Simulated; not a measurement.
Input file:

```yaml
crystal:
  periodic: [false, false, false]
  atoms:
    - {symbol: Al, position_ang: [0.000000, 0.000000, 2.058500]}
    - {symbol: Ga, position_ang: [0.000000, 0.000000, -0.249900]}
    - {symbol: H, position_ang: [0.000000, 0.000000, -1.808600]}
basis:
  gaussian: {orbitals: STO-3G, fitting: {mean_field: def2-universal-jkfit}}
magnetization: {spin_polarized: false, initial_magnetization: 3}
correlation: {method: ccsd_t, electrons: outside_noble_gas}
```

```sh
$ dft run in.yaml --threads 1 --pin off --events-out ev --progress --plain --max-ram 2393MiB
```

The program prints:

```
412 factors; integrals over basis functions are off by at most 1.6e-2 eV
mean field evaluation 1: about -58240.3672 eV, gradient 1.3e1 eV
mean field evaluation 2: about -58240.5891 eV, gradient 2.5e1 eV
mean field evaluation 4: about -58246.3824 eV, gradient 7.9e0 eV
mean field evaluation 8: about -58246.3821 eV, gradient 7.9e0 eV
mean field evaluation 16: about -58240.3672 eV, gradient 1.3e1 eV
mean field evaluation 32: about -58247.0879 eV, gradient 1.2e-1 eV
mean field evaluation 64: about -58247.3138 eV, gradient 3.9e-1 eV
mean field evaluation 96: about -58247.3347 eV, gradient 1.1e-6 eV
mean field evaluation 128: about -58243.9093 eV, gradient 5.1e0 eV
mean field evaluation 160: about -58247.3346 eV, gradient 1.1e-1 eV
mean field evaluation 192: about -58244.5286 eV, gradient 8.6e-1 eV
mean field evaluation 224: about -58244.5346 eV, gradient 8.4e-3 eV
mean field evaluation 256: about -58244.9776 eV, gradient 1.3e-2 eV
mean field evaluation 288: about -58244.2124 eV, gradient 4.2e0 eV
mean field evaluation 320: about -58244.7053 eV, gradient 6.3e-1 eV
mean field evaluation 352: about -58240.0599 eV, gradient 8.0e-1 eV
mean field evaluation 384: about -58239.1425 eV, gradient 3.4e-4 eV
mean field evaluation 416: about -58238.8853 eV, gradient 2.0e0 eV
mean field evaluation 448: about -58244.9961 eV, gradient 4.2e-2 eV
mean field evaluation 480: about -58244.5340 eV, gradient 8.7e-1 eV
mean field evaluation 512: about -58244.9776 eV, gradient 8.2e-3 eV
mean field evaluation 544: about -58244.8779 eV, gradient 5.0e-1 eV
mean field evaluation 576: about -58244.7235 eV, gradient 1.1e-1 eV
mean field -58247.33474441 eV, -2140.5500703954 hartree, gradient 1.1e-6 eV, S^2 3.750000; 19 other end points of the search recorded, 0 dependent functions left out
mean field evaluation 608: about -58247.2524 eV, gradient 1.1e0 eV
mean field evaluation 640: about -58247.5069 eV, gradient 1.1e0 eV
mean field evaluation 672: about -58244.9643 eV, gradient 2.1e0 eV
determinant -58247.33474441 eV, -2140.5500703954 hartree, with singles and doubles -58248.43736119 eV, -2140.5905908149 hartree
determinant -58247.22306342 eV, -2140.5459661949 hartree, with singles and doubles -58248.17572363 eV, -2140.5809758120 hartree
determinant -58247.07521494 eV, -2140.5405328634 hartree, with singles and doubles -58248.20142226 eV, -2140.5819202190 hartree
determinant -58244.99673031 eV, -2140.4641499622 hartree, with singles and doubles -58246.49921206 eV, -2140.5193651481 hartree
determinant -58244.97765153 eV, -2140.4634488299 hartree, with singles and doubles -58246.19868023 eV, -2140.5083208070 hartree
determinant -58244.88605054 eV, -2140.4600825554 hartree, with singles and doubles -58246.37313843 eV, -2140.5147320277 hartree
determinant -58244.72374028 eV, -2140.4541177636 hartree, with singles and doubles -58246.20249154 eV, -2140.5084608701 hartree
determinant -58244.53457807 eV, -2140.4471661806 hartree, with singles and doubles -58246.09695963 eV, -2140.5045826437 hartree
determinant -58247.33474441 eV, -2140.5500703954 hartree, with singles and doubles -58248.43765487 eV, -2140.5906016073 hartree
determinant -58247.22306342 eV, -2140.5459661949 hartree, with singles and doubles -58248.17580550 eV, -2140.5809788205 hartree
determinant -58247.07521494 eV, -2140.5405328634 hartree, with singles and doubles -58248.20171448 eV, -2140.5819309578 hartree
19 core orbitals not correlated: weight in the atoms' cores, before any rotation towards them, 0.013 or more for the frozen orbitals, at most 0.012 for the correlated occupied ones
reference -58247.33474441 eV, -2140.5500703954 hartree; 5, 2 occupied and 4, 7 virtual orbitals, 412 factors
second order -0.60433082 eV of doubles, -0.09059762 eV of singles
cycle   1  -1.10290764 eV  change    2.8e-6 eV  update   2.0e-6
perturbative correction -0.00719237 eV, -0.0002643147 hartree
Total energy: -58248.44484441 eV, -2140.5908658181 hartree
```

Ran on 1 thread of Arm Neoverse V1, shared host: 5 s wall, 0.21 GiB peak host memory.
